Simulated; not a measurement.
System: chalcopyrite AgGaSe₂. Method: HSE06 (plane waves, PAW).

The input as run:

Input:
```yaml
crystal:
  lattice:
    - [-2.9887246048, 2.9887246048, 5.4860220727]
    - [2.9887246048, -2.9887246048, 5.4860220727]
    - [2.9887246048, 2.9887246048, -5.4860220727]
  atoms:
    - { symbol: Ga, position: [0.5, 0.5, 0.0] }
    - { symbol: Ga, position: [0.25, 0.75, 0.5] }
    - { symbol: Ag, position: [0.0, 0.0, 0.0] }
    - { symbol: Ag, position: [0.75, 0.25, 0.5] }
    - { symbol: Se, position: [0.875, 0.8414460123, 0.4664460123] }
    - { symbol: Se, position: [0.1585539877, 0.625, 0.0335539877] }
    - { symbol: Se, position: [0.375, 0.4085539877, 0.5335539877] }
    - { symbol: Se, position: [0.5914460123, 0.125, 0.9664460123] }
basis:
  ecutwfc: 460
  ecutrho_ratio: 4
  xc_grid: 2
kpoints:
  mp_grid: { grid: [6, 6, 6] }
hamiltonian:
  xc: hse06
  dispersion: none
  pseudopotentials: { kind: paw }
scf:
  occupations: { method: fermi_dirac, width: 0.01 }
output:
  forces: true
  stress: true
  eigenvalues: true
relax:
  f_tol: 0.01
  escape_saddle: false
  max_steps: 80
  cell: { stress_tol: 0.05, fix: [volume] }
```

Output (set-up and result lines):

```
Relaxation: its limit of steps is 80 (relax.max_steps)
Crystal: 8 atoms, lattice volume = 196.015 Å³
Basis set: ecut = 460 eV, 4387 PW (Γ), exchange–correlation on 100×100×100 points (8 copies of the dense FFT grid, shifted against one another)
Bands: 77, of which v1, the nominal top of the filled ones, is band 64 counted from 1 (63 counted from 0)
Symmetry: 8 space group operations
Space group: I-42d (ITA 122), of the structure as read, at distance tolerance 5.8e-5 Å
k-points: 30 of 216 (time reversal used)
SCF iter   1: F=—  HF=-44626.994911 eV  |F-HF|=—  |Δ(HF+E_count)|=         —  Δρ=1.29e-3  dr2=3.36e-3
SCF iter   2: F=—  HF=-44626.994711 eV  |F-HF|=—  |Δ(HF+E_count)|=   2.00e-4  Δρ=6.93e-4  dr2=1.43e-3
  ...
SCF 1 converged in 9 iterations: F = -44626.994475 eV  dr2 = 2.16e-11
Crystal: 8 atoms, lattice volume = 196.015 Å³
Initial density: handed on by an earlier stage of this run
  ...
Crystal: 8 atoms, lattice volume = 196.015 Å³
SCF 7 converged in 4 iterations: F = -44641.110386 eV  dr2 = 6.27e-12
Crystal: 8 atoms, lattice volume = 196.015 Å³
SCF 8 converged in 2 iterations: F = -44641.110386 eV  dr2 = 7.42e-13
Crystal: 8 atoms, lattice volume = 196.015 Å³
SCF 9 converged in 6 iterations: F = -44641.110382 eV  dr2 = 1.62e-11
Crystal: 8 atoms, lattice volume = 196.015 Å³
SCF iter   1: F=—  HF=-44641.110382 eV  |F-HF|=—  |Δ(HF+E_count)|=         —  Δρ=1.25e-7  dr2=1.33e-11
SCF iter   2: F=-44641.110382 eV  HF=-44641.110382 eV  |F-HF|=3.64e-11  |Δ(HF+E_count)|=  3.64e-11  Δρ=5.31e-8  dr2=1.91e-12
SCF 10 converged in 2 iterations: F = -44641.110382 eV  dr2 = 1.91e-12
Free energy (F): -44641.110382 eV
Internal energy: -44641.110382 eV  (E = F + TS)
E sigma→0 (E₀):  -44641.110382 eV
Fermi energy:    8.114471 eV
--- Forces (eV/Å), atoms counted from 1 ---
  atom   1  Ga     0.00000000    -0.00000000     0.00000000
  atom   2  Ga     0.00000000     0.00000000     0.00000000
  atom   3  Ag     0.00000000     0.00000000     0.00000000
  atom   4  Ag     0.00000000    -0.00000000     0.00000000
  atom   5  Se    -0.00385616     0.00000000     0.00000000
  atom   6  Se    -0.00000000     0.00385616     0.00000000
  atom   7  Se     0.00385616     0.00000000    -0.00000000
  atom   8  Se    -0.00000000    -0.00385616     0.00000000
--- Stress (GPa, compression-positive) ---
        1.470447       0.000000       0.000000
        0.000000       1.470447       0.000000
        0.000000      -0.000000       1.458391
  P = ⅓ Tr σ = 1.4664 GPa (14.664 kbar)
```

The cell is one volume of an energy–volume scan, off the minimum.

The PAW data were made under PBE.
